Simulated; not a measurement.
**MP2/cc-pVDZ run of CH6BN (SMILES CBN)**

Aim: the vertical singlet–triplet gap of CH6BN at MP2/cc-pVDZ, from 2 runs. 

The calculation is run with an electronic-structure code.

76 further runs of the same task are left out: 76 set aside as unsound or not needed.

## (1) Starting point

CH6BN has 9 atoms, charge 0, and is taken as a singlet. SMILES: `CBN`. The coordinates come from a PBE0-D4/def2-TZVP relaxation.

Bond lengths: C1–B2 1.568 Å, B2–N3 1.392 Å, C1–H4 1.096 Å, C1–H5 1.095 Å, C1–H6 1.094 Å, B2–H7 1.202 Å, N3–H8 1.005 Å, N3–H9 1.007 Å. Some angles: C1–B2–N3 122.0°, C1–B2–H7 121.0°, N3–B2–H7 117.0°, B2–C1–H4 110.3°, B2–C1–H5 110.4°, B2–C1–H6 114.3°, B2–N3–H8 123.2°, B2–N3–H9 123.1°, H4–C1–H5 105.5°, H4–C1–H6 108.0°.

## (2) The energy at MP2/cc-pVDZ

Contents of job.yaml:

```yaml
crystal:
  periodic: [false, false, false]
  atoms:
    - {symbol: C, position_ang: [-0.665300, 0.757700, -0.590300]}
    - {symbol: B, position_ang: [0.459400, -0.282900, -0.256200]}
    - {symbol: N, position_ang: [0.592800, -0.842800, 1.010700]}
    - {symbol: H, position_ang: [-1.291900, 0.390800, -1.410600]}
    - {symbol: H, position_ang: [-0.224600, 1.692200, -0.954300]}
    - {symbol: H, position_ang: [-1.319900, 0.998900, 0.252300]}
    - {symbol: H, position_ang: [1.248800, -0.632800, -1.092800]}
    - {symbol: H, position_ang: [1.306200, -1.511000, 1.244900]}
    - {symbol: H, position_ang: [-0.016800, -0.616400, 1.779200]}
basis:
  gaussian: {orbitals: cc-pVDZ}
accuracy: high
correlation: {method: mp2, frozen_orbitals: {B: 1, C: 1, H: 0, "N": 1}}
```

Launch:

```bash
$ dft run job.yaml --threads 1 --pin off --max-ram 3480MiB --events-out events.jsonl --progress --plain --runs-dir runs
```

Standard output:

```text
Warning: RAYON_NUM_THREADS=1 ignored (pool sized by the plan → 1); use --threads N
Functional definition: HF
  name "HF"
  exchange = exact_x
  correlation = 0
1723 factors; integrals over basis functions are off by at most 3.1e-9 eV
mean field evaluation 1: about -3277.7162 eV, gradient 3.3e1 eV
mean field evaluation 2: about -3277.7165 eV, gradient 3.3e1 eV
mean field evaluation 4: about -3280.3737 eV, gradient 2.9e0 eV
mean field evaluation 8: about -3280.4038 eV, gradient 8.9e-5 eV
mean field -3280.40378148 eV, -120.5526154317 hartree, gradient 4.4e-8 eV, S^2 0.000000; 0 other end points of the search recorded, 0 dependent functions left out
3 core orbitals not correlated: weight in the atoms' cores, before any rotation towards them, 1.000 or more for the frozen orbitals, at most 0.000 for the correlated occupied ones
reference -3280.40378148 eV, -120.5526154317 hartree; 9, 9 occupied and 60, 60 virtual orbitals, 1723 factors
second order -11.06546362 eV of doubles, -0.00000000 eV of singles
Total energy: -3291.46924510 eV, -120.9592637194 hartree
```

Run time: 1.3 s. Hardware: 1 thread of Arm Neoverse V2, shared host; peak memory 0.16 GiB.

## (3) The triplet

Contents of molecule.yaml:

```yaml
crystal:
  periodic: [false, false, false]
  atoms:
    - {symbol: C, position_ang: [-0.665300, 0.757700, -0.590300]}
    - {symbol: B, position_ang: [0.459400, -0.282900, -0.256200]}
    - {symbol: "N", position_ang: [0.592800, -0.842800, 1.010700]}
    - {symbol: H, position_ang: [-1.291900, 0.390800, -1.410600]}
    - {symbol: H, position_ang: [-0.224600, 1.692200, -0.954300]}
    - {symbol: H, position_ang: [-1.319900, 0.998900, 0.252300]}
    - {symbol: H, position_ang: [1.248800, -0.632800, -1.092800]}
    - {symbol: H, position_ang: [1.306200, -1.511000, 1.244900]}
    - {symbol: H, position_ang: [-0.016800, -0.616400, 1.779200]}
basis:
  gaussian: {orbitals: cc-pVDZ}
total_charge: 0
magnetization: {spin_polarized: true, initial_magnetization: 2}
correlation: {method: mp2, frozen_orbitals: {B: 1, C: 1, H: 0, "N": 1}}
accuracy: high
```

Launch:

```bash
$ dft run molecule.yaml --threads 1 --pin off --max-ram 3480MiB --events-out events.jsonl --progress --plain --runs-dir runs
```

Standard output, shortened:

```text
Warning: RAYON_NUM_THREADS=1 ignored (pool sized by the plan → 1); use --threads N
[... 2 set-up lines as earlier in the session ...]
[...]
1723 factors; integrals over basis functions are off by at most 3.1e-9 eV
[...]
mean field -3274.41649303 eV, -120.3325866395 hartree, gradient 2.1e-8 eV, S^2 2.020736; 13 other end points of the search recorded, 0 dependent functions left out
3 core orbitals not correlated: weight in the atoms' cores, before any rotation towards them, 1.000 or more for the frozen orbitals, at most 0.000 for the correlated occupied ones
reference -3274.41649303 eV, -120.3325866395 hartree; 10, 8 occupied and 59, 61 virtual orbitals, 1723 factors
second order -10.08668027 eV of doubles, -0.00000000 eV of singles
Total energy: -3284.50317330 eV, -120.7032653025 hartree
```

Run time: 7.2 s. Hardware: 1 thread of Arm Neoverse V2, shared host; peak memory 0.23 GiB.

## (4) What came out

Level: MP2/cc-pVDZ, 3 core orbitals frozen.

| quantity | value |
| --- | --- |
| singlet: total energy | -120.95926 Eh |
| singlet: correlation energy (3 core orbitals frozen) | -406.6 mEh |
| triplet: total energy | -120.70327 Eh |
| triplet: correlation energy (3 core orbitals frozen) | -370.7 mEh |
| triplet: ⟨S²⟩ of the reference determinant | 2.021 |
| vertical energy of the triplet above the singlet | 6.966 eV |

In words: At this shape the triplet lies 6.97 eV (672 kJ/mol) above the singlet.
